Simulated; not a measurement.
The lattice constants in a series of structures.

Cell A: LaNbO4 (C2/c), 12 atoms in the cell; spin state with PBE: run without spin, k-point mesh 8×8×8 on the run's own vectors.
```xyz
12
Lattice="-3.7032 0.0000 3.9641 -3.9650 0.0000 -3.7242 3.8341 -5.8704 -0.1200" Properties=species:S:1:pos:R:3 pbc="T T T"
La    -4.7599    -1.4692     1.1110
La     0.9258    -4.4011    -0.9910
Nb    -0.9258    -1.4582     0.9910
Nb    -2.9083    -4.4122    -0.8710
O     -1.3117    -0.4665    -0.5542
O     -2.5224    -5.4038     0.6741
O     -4.5049    -0.4665    -1.1879
O      0.6708    -5.4038     1.3079
O     -2.4595    -2.4622     1.3791
O     -1.3746    -3.4082    -1.2592
O      0.6079    -2.4622     0.6029
O     -4.4420    -3.4082    -0.4829
```

Cell B: LaNbO4 (I4₁/a), 12 atoms in the cell; this is a cell whose start was taken from, or built on, an entry of a structure database, and that this text hasn't matched to a measured one; spin state with PBE: run without spin, k-point mesh 8×8×8 on the run's own vectors.
```
CELL_PARAMETERS angstrom
      5.43255     0.00000     0.00000
      0.00000     5.43255     0.00000
     -2.71628    -2.71628     5.86975
ATOMIC_POSITIONS crystal
  La 0.25000 0.75000 0.50000
  La 0.00000 0.00000 0.00000
  Nb 0.75000 0.25000 0.50000
  Nb 0.50000 0.50000 0.00000
  O  0.41926 0.32305 0.32998
  O  0.25693 0.16926 0.82998
  O  0.91072 0.00693 0.32998
  O  0.57305 0.66072 0.82998
  O  0.83074 0.42695 0.17002
  O  0.99307 0.58074 0.67002
  O  0.33928 0.74307 0.17002
  O  0.67695 0.08928 0.67002
```

Plane-wave PAW calculations with the program, its PAW set soft_1. Each column's cells are at rest at that level. No structure search was made; lower ones may exist. The d electrons get no Hubbard U. The meshes named are those of the closing points. Distinct lengths of the conventional cell; for sheets those of the run's cell.

Values (Å):

```
cell                   PBE
----  --------------------
A     7.672, 11.741, 5.425
B            5.433, 11.740
```

A started monoclinic but relaxed almost onto the tetragonal structure of B: both end at 173.23 Å³ a cell and at the same energy to within 1 meV. The first lengths differ because the C2/c cell takes roughly the diagonal of B's square base as its first axis, not because the crystals differ. LaNbO4 is measured to be clearly monoclinic at room temperature, a distortion that this relaxation lost.
